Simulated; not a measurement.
The input, for the program:

```yaml
crystal:
  periodic: [false, false, false]
  atoms:
    - {symbol: Br, position_ang: [-0.480625, 0.000000, 0.000000]}
    - {symbol: H, position_ang: [1.433375, 0.000000, 0.000000]}
    - {symbol: B, position_ang: [2.801375, 0.000000, 0.000000]}
    - {symbol: H, position_ang: [3.310448, 0.000000, 1.077008]}
    - {symbol: H, position_ang: [3.310448, 0.000000, -1.077008]}
basis:
  gaussian: {orbitals: STO-3G, point_charges: [{charge: -1.00, position_ang: [7.762, -0.038, -0.145]}]}
magnetization: {spin_polarized: false, initial_magnetization: 1}
correlation: {method: fic_nevpt4_sd, electrons: outside_noble_gas, active_space: {window: {electrons: 3, orbitals: 2}, states: [{multiplicity: 2, weights: [0.5, 1, 1, 0.5]}]}}
scf: {lower_state_search: light}
```

```sh
$ dft run in.yaml --threads 1 --pin off --events-out ev --progress --plain --max-ram 2393MiB
```

Output:

```
323 factors; integrals over basis functions are off by at most 5.5e-8 eV
mean field evaluation 1: about -69948.2100 eV, gradient 1.4e1 eV
mean field evaluation 2: about -69948.2218 eV, gradient 1.4e1 eV
mean field evaluation 4: about -69951.4613 eV, gradient 2.1e0 eV
mean field evaluation 8: about -69951.5436 eV, gradient 1.3e-4 eV
mean field evaluation 16: about -69951.4736 eV, gradient 6.0e-1 eV
mean field evaluation 32: about -69950.6987 eV, gradient 2.0e-1 eV
mean field -69951.54363291 eV, -2570.6718136502 hartree, gradient 8.8e-7 eV, S^2 0.750000; 8 other end points of the search recorded, 0 dependent functions left out
reference -69951.54363291 eV, -2570.6718136502 hartree; 22, 21 occupied and 4, 5 virtual orbitals, 323 factors
Error: 4 states are sought, and the space of determinants holds 2 states of this symmetry and spin
```

The run gave no result to rely on (stopped by an error).

Ran on 1 thread of Arm Neoverse V1, shared host: 0.3 s wall, 0.19 GiB peak host memory.
